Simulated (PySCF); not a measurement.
# One shape, several levels: C4H5N (pyrrole)

Aim: a comparison of 6 runs (HF/STO-3G, HF/3-21G, B3LYP/6-31G*, B2PLYP/def2-SVP, wB97M-V/def2-SVP, SCS-MP2/def2-SVP) of C4H5N (pyrrole). Input form: a Python script.

Program for the calculation: PySCF 2.14.0.

1 further run of the same task is left out (set aside as unsound or not needed).

### Step 1. The system as given

C4H5N: 10 atoms, total charge 0, spin state singlet. As SMILES, `c1cc[nH]c1`. The C1–H6 distance was set to 2.373 Å, away from the relaxed value. At this shape a bond of the SMILES string is far longer than usual.

Bond lengths: C1–C2 1.417 Å, C2–C3 1.371 Å, C3–N4 1.363 Å, C1–C5 1.371 Å, N4–C5 1.363 Å, C2–H7 1.079 Å, C3–H8 1.078 Å, N4–H9 1.003 Å, C5–H10 1.078 Å. Some angles: C1–C2–C3 107.3°, C2–C1–C5 107.3°, C2–C3–N4 107.7°, C3–N4–C5 110.0°, C1–C5–N4 107.7°, C1–C2–H7 126.9°, C3–C2–H7 125.7°, C2–C3–H8 131.0°, N4–C3–H8 121.3°, C3–N4–H9 125.0°.

### Step 2. The energy at HF/STO-3G (run 1)

Input file run.py:

```python
from pyscf import gto

mol = gto.Mole()
mol.atom = '''
C     -0.019451    -0.065079     0.081629
C      0.346149    -1.383579     0.448229
C     -0.313751    -1.681479     1.612629
N     -1.059451    -0.593079     1.956429
C     -0.890151     0.397121     1.034629
H      0.721300     1.143400    -1.821400
H      1.017449    -2.040979    -0.081371
H     -0.311651    -2.573479     2.217729
H     -1.645951    -0.530179     2.767729
H     -1.397851     1.343421     1.128729
'''
mol.basis = 'sto-3g'
mol.verbose = 4
mol.max_memory = 1860
mol.charge = 0
mol.build()

myscf = mol.RHF()
myscf.conv_tol = 1e-10
myscf.kernel()
if not myscf.converged:
    myscf = myscf.newton().run(myscf.mo_coeff, myscf.mo_occ)

etot = myscf.e_tot
print('Final energy', etot)
```

Command:

```bash
OMP_NUM_THREADS=1 python run.py
```

What it wrote:

```text
PySCF version 2.14.0

[INPUT] num. atoms = 10
[INPUT] num. electrons = 36
[INPUT] charge = 0
[INPUT] spin (= nelec alpha-beta = 2S) = 0
[INPUT] symmetry False subgroup None
[INPUT] Mole.unit = angstrom
[INPUT] Symbol           X                Y                Z      unit          X                Y                Z       unit  Magmom
[INPUT]  1 C     -0.019451000000  -0.065079000000   0.081629000000 AA   -0.036757062849  -0.122981486461   0.154256453822 Bohr   0.0
[INPUT]  2 C      0.346149000000  -1.383579000000   0.448229000000 AA    0.654126808292  -2.614585381700   0.847030051088 Bohr   0.0
[INPUT]  3 C     -0.313751000000  -1.681479000000   1.612629000000 AA   -0.592903461308  -3.177534794208   3.047427150531 Bohr   0.0
[INPUT]  4 N     -1.059451000000  -0.593079000000   1.956429000000 AA   -2.002072232397  -1.120756880231   3.697114992157 Bohr   0.0
[INPUT]  5 C     -0.890151000000   0.397121000000   1.034629000000 AA   -1.682141599508   0.750449928313   1.955165450533 Bohr   0.0
[INPUT]  6 H      0.721300000000   1.143400000000  -1.821400000000 AA    1.363059453649   2.160712850828  -3.441947163283 Bohr   0.0
[INPUT]  7 H      1.017449000000  -2.040979000000  -0.081371000000 AA    1.922699955713  -3.856891335989  -0.153768904482 Bohr   0.0
[INPUT]  8 H     -0.311651000000  -2.573479000000   2.217729000000 AA   -0.588935036447  -4.863170497320   4.190900428506 Bohr   0.0
[INPUT]  9 H     -1.645951000000  -0.530179000000   2.767729000000 AA   -3.110396604454  -1.001893106996   5.230249797016 Bohr   0.0
[INPUT] 10 H     -1.397851000000   1.343421000000   1.128729000000 AA   -2.641555552949   2.538697759989   2.132988678854 Bohr   0.0

nuclear repulsion = 158.383329924577
number of shells = 20
number of NR pGTOs = 90
number of NR cGTOs = 30
basis = sto-3g
ecp = {}

******** <class 'pyscf.scf.hf.RHF'> ********
method = RHF
initial guess = minao
damping factor = 0
level_shift factor = 0
DIIS = <class 'pyscf.scf.diis.CDIIS'>
diis_start_cycle = 1
diis_space = 8
diis_damp = 0
SCF conv_tol = 1e-10
SCF conv_tol_grad = None
SCF max_cycles = 50
direct_scf = True
direct_scf_tol = 1e-13
Set gradient conv threshold to 1e-05
Initial guess from minao.
init E= -207.559269377542
  HOMO = -0.112066408532113  LUMO = -0.034714150798319  gap/eV = 2.10486
cycle= 1 E= -205.857209655934  delta_E=  1.7  |g|= 0.28  |ddm|= 4.35
  HOMO = -0.211456763796322  LUMO = 0.141401174656943  gap/eV = 9.60175
cycle= 2 E= -205.888519891706  delta_E= -0.0313  |g|= 0.133  |ddm|= 0.573
  HOMO = -0.238124132270294  LUMO = 0.117178221998751  gap/eV = 9.66827
cycle= 3 E= -205.893210797087  delta_E= -0.00469  |g|= 0.074  |ddm|= 0.264
  HOMO = -0.238396582240761  LUMO = 0.12099213028451  gap/eV = 9.77946
cycle= 4 E= -205.895403054544  delta_E= -0.00219  |g|= 0.0128  |ddm|= 0.133
  HOMO = -0.237913468457932  LUMO = 0.121714327464965  gap/eV = 9.78597
cycle= 5 E= -205.895472367671  delta_E= -6.93e-05  |g|= 0.00268  |ddm|= 0.0196
  HOMO = -0.237495916020966  LUMO = 0.12235928923759  gap/eV = 9.79216
cycle= 6 E= -205.895478281405  delta_E= -5.91e-06  |g|= 0.000832  |ddm|= 0.00676
  HOMO = -0.237593022989147  LUMO = 0.122261920354828  gap/eV = 9.79215
cycle= 7 E= -205.895479124709  delta_E= -8.43e-07  |g|= 0.000339  |ddm|= 0.00286
  HOMO = -0.237588448899974  LUMO = 0.122263908845791  gap/eV = 9.79208
cycle= 8 E= -205.8954792231  delta_E= -9.84e-08  |g|= 6.29e-05  |ddm|= 0.00111
  HOMO = -0.237572768086904  LUMO = 0.122278975349702  gap/eV = 9.79206
cycle= 9 E= -205.895479226625  delta_E= -3.53e-09  |g|= 1.49e-05  |ddm|= 0.000212
  HOMO = -0.237574354845833  LUMO = 0.1222768250971  gap/eV = 9.79205
cycle= 10 E= -205.895479226778  delta_E= -1.54e-10  |g|= 5.83e-06  |ddm|= 3.63e-05
  HOMO = -0.237573146705909  LUMO = 0.122277893675458  gap/eV = 9.79205
cycle= 11 E= -205.895479226803  delta_E= -2.5e-11  |g|= 1.82e-06  |ddm|= 1.38e-05
  HOMO = -0.237573023632656  LUMO = 0.12227801965379  gap/eV = 9.79205
Extra cycle  E= -205.895479226806  delta_E= -2.9e-12  |g|= 1.1e-06  |ddm|= 4.13e-06
converged SCF energy = -205.895479226806
Final energy -205.8954792268063
```

Wall time 1.7 s (1 thread of Intel Xeon at 2.70GHz, shared host); peak memory 0.12 GiB.

### Step 3. The energy at HF/3-21G (run 2)

Input file calc.py:

```python
from pyscf import gto

system = gto.Mole()
system.atom = [
    ('C', (-0.019451, -0.065079, 0.081629)),
    ('C', (0.346149, -1.383579, 0.448229)),
    ('C', (-0.313751, -1.681479, 1.612629)),
    ('N', (-1.059451, -0.593079, 1.956429)),
    ('C', (-0.890151, 0.397121, 1.034629)),
    ('H', (0.721300, 1.143400, -1.821400)),
    ('H', (1.017449, -2.040979, -0.081371)),
    ('H', (-0.311651, -2.573479, 2.217729)),
    ('H', (-1.645951, -0.530179, 2.767729)),
    ('H', (-1.397851, 1.343421, 1.128729)),
]
system.max_memory = 1860
system.verbose = 4
system.basis = '3-21g'
system.build()

calc0 = system.RHF()
calc0.conv_tol = 1e-10
calc0.kernel()
if not calc0.converged:
    calc0 = calc0.newton().run(calc0.mo_coeff, calc0.mo_occ)

energy = calc0.e_tot
print(f'total energy: {energy:.8f} hartree')
```

Command:

```bash
OMP_NUM_THREADS=1 python calc.py
```

What it wrote:

```text
PySCF version 2.14.0

[INPUT] num. atoms = 10
[INPUT] num. electrons = 36
[INPUT] charge = 0
[INPUT] spin (= nelec alpha-beta = 2S) = 0
[INPUT] symmetry False subgroup None
[INPUT] Mole.unit = angstrom
[INPUT] Symbol           X                Y                Z      unit          X                Y                Z       unit  Magmom
[INPUT]  1 C     -0.019451000000  -0.065079000000   0.081629000000 AA   -0.036757062849  -0.122981486461   0.154256453822 Bohr   0.0
[INPUT]  2 C      0.346149000000  -1.383579000000   0.448229000000 AA    0.654126808292  -2.614585381700   0.847030051088 Bohr   0.0
[INPUT]  3 C     -0.313751000000  -1.681479000000   1.612629000000 AA   -0.592903461308  -3.177534794208   3.047427150531 Bohr   0.0
[INPUT]  4 N     -1.059451000000  -0.593079000000   1.956429000000 AA   -2.002072232397  -1.120756880231   3.697114992157 Bohr   0.0
[INPUT]  5 C     -0.890151000000   0.397121000000   1.034629000000 AA   -1.682141599508   0.750449928313   1.955165450533 Bohr   0.0
[INPUT]  6 H      0.721300000000   1.143400000000  -1.821400000000 AA    1.363059453649   2.160712850828  -3.441947163283 Bohr   0.0
[INPUT]  7 H      1.017449000000  -2.040979000000  -0.081371000000 AA    1.922699955713  -3.856891335989  -0.153768904482 Bohr   0.0
[INPUT]  8 H     -0.311651000000  -2.573479000000   2.217729000000 AA   -0.588935036447  -4.863170497320   4.190900428506 Bohr   0.0
[INPUT]  9 H     -1.645951000000  -0.530179000000   2.767729000000 AA   -3.110396604454  -1.001893106996   5.230249797016 Bohr   0.0
[INPUT] 10 H     -1.397851000000   1.343421000000   1.128729000000 AA   -2.641555552949   2.538697759989   2.132988678854 Bohr   0.0

nuclear repulsion = 158.383329924577
number of shells = 35
number of NR pGTOs = 90
number of NR cGTOs = 55
basis = 3-21g
ecp = {}

******** <class 'pyscf.scf.hf.RHF'> ********
method = RHF
initial guess = minao
damping factor = 0
level_shift factor = 0
DIIS = <class 'pyscf.scf.diis.CDIIS'>
diis_start_cycle = 1
diis_space = 8
diis_damp = 0
SCF conv_tol = 1e-10
SCF conv_tol_grad = None
SCF max_cycles = 50
direct_scf = True
direct_scf_tol = 1e-13
Set gradient conv threshold to 1e-05
Initial guess from minao.
init E= -208.807518751634
  HOMO = -0.179383572433022  LUMO = -0.093519034883331  gap/eV = 2.33649
cycle= 1 E= -207.350076314631  delta_E= 1.46  |g|= 0.388  |ddm|= 3.27
  HOMO = -0.332935055514537  LUMO = 0.0194337057532414  gap/eV = 9.58844
cycle= 2 E= -207.403652495091  delta_E= -0.0536  |g|= 0.177  |ddm|= 0.845
  HOMO = -0.307969019936924  LUMO = 0.0177502885971541  gap/eV = 8.86327
cycle= 3 E= -207.41126835664  delta_E= -0.00762  |g|= 0.0669  |ddm|= 0.304
  HOMO = -0.309291667265957  LUMO = 0.0298787203323405  gap/eV = 9.22930
cycle= 4 E= -207.412779397808  delta_E= -0.00151  |g|= 0.0166  |ddm|= 0.129
  HOMO = -0.31418375489119  LUMO = 0.0294288960957125  gap/eV = 9.35018
cycle= 5 E= -207.41287627252  delta_E= -9.69e-05  |g|= 0.00557  |ddm|= 0.0246
  HOMO = -0.313795238558036  LUMO = 0.0311035292733211  gap/eV = 9.38517
cycle= 6 E= -207.412893962047  delta_E= -1.77e-05  |g|= 0.00207  |ddm|= 0.0108
  HOMO = -0.313680614042352  LUMO = 0.0311656060671566  gap/eV = 9.38374
cycle= 7 E= -207.412897285857  delta_E= -3.32e-06  |g|= 0.000902  |ddm|= 0.00428
  HOMO = -0.313759616932462  LUMO = 0.0312866923203465  gap/eV = 9.38919
cycle= 8 E= -207.412898109524  delta_E= -8.24e-07  |g|= 0.000261  |ddm|= 0.00263
  HOMO = -0.313774252384268  LUMO = 0.0313199066420364  gap/eV = 9.39049
cycle= 9 E= -207.412898169263  delta_E= -5.97e-08  |g|= 7.6e-05  |ddm|= 0.000853
  HOMO = -0.313767930375802  LUMO = 0.0313173780658182  gap/eV = 9.39025
cycle= 10 E= -207.412898172606  delta_E= -3.34e-09  |g|= 3.05e-05  |ddm|= 0.000155
  HOMO = -0.313766874652459  LUMO = 0.0313135862497949  gap/eV = 9.39012
cycle= 11 E= -207.412898173195  delta_E= -5.89e-10  |g|= 6.93e-06  |ddm|= 8.6e-05
  HOMO = -0.313767119638793  LUMO = 0.0313135495469474  gap/eV = 9.39012
cycle= 12 E= -207.412898173236  delta_E= -4.07e-11  |g|= 2.67e-06  |ddm|= 1.84e-05
  HOMO = -0.31376704040636  LUMO = 0.031313597244897  gap/eV = 9.39012
Extra cycle  E= -207.412898173242  delta_E= -5.8e-12  |g|= 1.57e-06  |ddm|= 5.38e-06
converged SCF energy = -207.412898173242
total energy: -207.41289817 hartree
```

Wall time 1.6 s (1 thread of Intel Xeon at 2.70GHz, shared host); peak memory 0.12 GiB.

### Step 4. The energy at B3LYP/6-31G(d) (spherical functions) (run 3)

Input file run.py:

```python
from pyscf import gto, dft

mol = gto.Mole()
mol.atom = '''
C   -0.019451  -0.065079   0.081629
C    0.346149  -1.383579   0.448229
C   -0.313751  -1.681479   1.612629
N   -1.059451  -0.593079   1.956429
C   -0.890151   0.397121   1.034629
H    0.721300   1.143400  -1.821400
H    1.017449  -2.040979  -0.081371
H   -0.311651  -2.573479   2.217729
H   -1.645951  -0.530179   2.767729
H   -1.397851   1.343421   1.128729
'''
mol.verbose = 4
mol.spin = 0
mol.basis = '6-31g*'
mol.max_memory = 1860
mol.build()

mf = dft.RKS(mol)
mf.xc = 'b3lyp'
mf.grids.level = 5
mf.conv_tol = 1e-10
mf.kernel()
if not mf.converged:
    mf = mf.newton().run(mf.mo_coeff, mf.mo_occ)

e_tot = mf.e_tot
print('Final energy', e_tot)
```

Command:

```bash
OMP_NUM_THREADS=1 python run.py
```

What it wrote:

```text
PySCF version 2.14.0

[... 82 lines left out ...]
converged SCF energy = -209.970690381393
Final energy -209.97069038139324
```

Wall time 43 s (1 thread of Intel Xeon at 2.70GHz, shared host); peak memory 0.4 GiB.

Runs 4 to 5 aren't shown in full; the table further down has their settings and results.

### Step 5. A single-point energy at SCS-MP2/def2-SVP (run 6)

Input file job.py:

```python
from pyscf import gto, scf, mp

system = gto.M(
    atom=[
    ('C', (-0.019451, -0.065079, 0.081629)),
    ('C', (0.346149, -1.383579, 0.448229)),
    ('C', (-0.313751, -1.681479, 1.612629)),
    ('N', (-1.059451, -0.593079, 1.956429)),
    ('C', (-0.890151, 0.397121, 1.034629)),
    ('H', (0.721300, 1.143400, -1.821400)),
    ('H', (1.017449, -2.040979, -0.081371)),
    ('H', (-0.311651, -2.573479, 2.217729)),
    ('H', (-1.645951, -0.530179, 2.767729)),
    ('H', (-1.397851, 1.343421, 1.128729)),
],
    charge=0,
    verbose=3,
    max_memory=1860,
    basis='def2-svp',
)

mf = scf.RHF(system)
mf.conv_tol = 1e-10
mf.kernel()
if not mf.converged:
    mf = mf.newton().run(mf.mo_coeff, mf.mo_occ)

pt = mp.MP2(mf, frozen=5).run()
e_final = mf.e_tot + 1.2 * pt.e_corr_os + pt.e_corr_ss / 3
print('E = %.10f Eh' % e_final)
```

Command:

```bash
OMP_NUM_THREADS=1 python job.py
```

What it wrote:

```text
converged SCF energy = -208.43359380008
E(RMP2) = -209.157866703134  E_corr = -0.724272903053691
E(SCS-RMP2) = -209.144068833987  E_corr = -0.710475033906684
E = -209.1440688340 Eh
```

Wall time 3.6 s (1 thread of Intel Xeon at 2.70GHz, shared host); peak memory 0.24 GiB.

### Step 6. All runs side by side

```tsv
run	level	integration grid	frozen core orbitals	energy (Eh)	dipole moment (D) of the reference	HOMO energy (eV)	LUMO energy (eV)	wall time
1	HF/STO-3G	–	–	-205.895479	2.38	-6.46	3.33	1.7 s
2	HF/3-21G	–	–	-207.412898	3.41	-8.54	0.85	1.6 s
3	B3LYP/6-31G* (spherical functions)	5	–	-209.970690	3.27	-5.91	-3.08	43 s
4	B2PLYP/def2-SVP	5	5	-209.598466	3.40	-7.22	-1.81	27 s
5	wB97M-V/def2-SVP	5	–	-209.729729	3.14	-8.57	-1.05	3.2 min
6	SCS-MP2/def2-SVP	–	5	-209.144069	3.72	-8.66	0.43	3.6 s
```

### Step 7. Summary of results

| quantity | value |
| --- | --- |
| run 6: total energy | -209.14407 Eh |
| run 6: dipole moment (Hartree–Fock density) | 3.72 D |
| run 6: HOMO energy (Hartree–Fock orbitals) | -8.66 eV |
| run 6: LUMO energy (Hartree–Fock orbitals) | 0.43 eV |
| run 6: HOMO–LUMO gap (Hartree–Fock orbitals) | 9.10 eV |
| run 6: correlation energy (5 core orbitals frozen) | -710.5 mEh |

In words: Over runs 1, 2, 3, 4, 5 the dipole moment (its size) runs from 2.38 D (HF/STO-3G) to 3.41 D (HF/3-21G). Over runs 1, 2, 3, 4, 5 the HOMO–LUMO gap runs from 2.83 eV (B3LYP/6-31G*) to 9.79 eV (HF/STO-3G). The two ends differ in method and basis. Totals of different functionals can't be ranked against each other. In run 1 the basis is minimal, so the values are rough. In runs 1, 2, 3, 4, 5, 6 a closed-shell determinant meets a far-stretched bond, which it describes badly. All runs together took 4.5 min, the longest 3.2 min.
